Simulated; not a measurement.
The same path of BF2H (4 atoms, charge 0, multiplicity 1) was run twice with different band settings. Lost on the way: B1–H2, B1–F3. Made: H2–F3.

Theory: RKS B3LYP-D4/6-31G*.

Relaxed end points:

```xyz
4
Properties=species:S:1:pos:R:3
B 0.279 0.000 0.203
H 0.220 0.000 1.391
F 1.444 0.000 -0.416
F -0.819 0.000 -0.529
```

```xyz
4
Properties=species:S:1:pos:R:3
B -0.619 0.000 -0.132
H 1.316 0.000 0.549
F 2.226 0.000 0.812
F -1.799 0.000 -0.580
```

Common settings: spring 5.0 eV/Å²; optimiser quadratic models (default); start path through a guess of the saddle point; force threshold 0.03 eV/Å; iteration limit 60; end points relaxed.

| run | movable images | climbing image |
| --- | --- | --- |
| 1 | 5 | yes |
| 2 | 4 | no |

**Question.** What does each run give, and how far can it be trusted?

**Answer.** Run 1: converged after 12 iterations, highest image 4.754 eV above the first end. Neighbouring images differ by up to 2.8 eV, so the band resolves the path poorly. A vibrational analysis at the climbing image gives one clearly imaginary mode, 1173i cm⁻¹: a first-order saddle point.
Run 2: converged after 13 iterations, highest image 4.747 eV above the first end. Neighbouring images differ by up to 2.5 eV, so the band resolves the path poorly. No image climbed, so the highest image needn't sit at the top of the path.
The orbitals stay closed-shell, which can raise the energy where a bond breaks towards radicals; this wasn't checked here.

Wall-clock times: B3LYP-D4/6-31G* vibrational analysis, 7.3 s; B3LYP-D4/6-31G* relaxation (2 runs, 4 atoms), 3 to 15 s each; B3LYP-D4/6-31G* path search (2 runs, 4 atoms), 29 to 34 s each. They ran on one thread of AMD EPYC 7R43 (Zen 3). Each time covers all that its run computed. The hosts were shared, so the times are rough. The program was a development build.
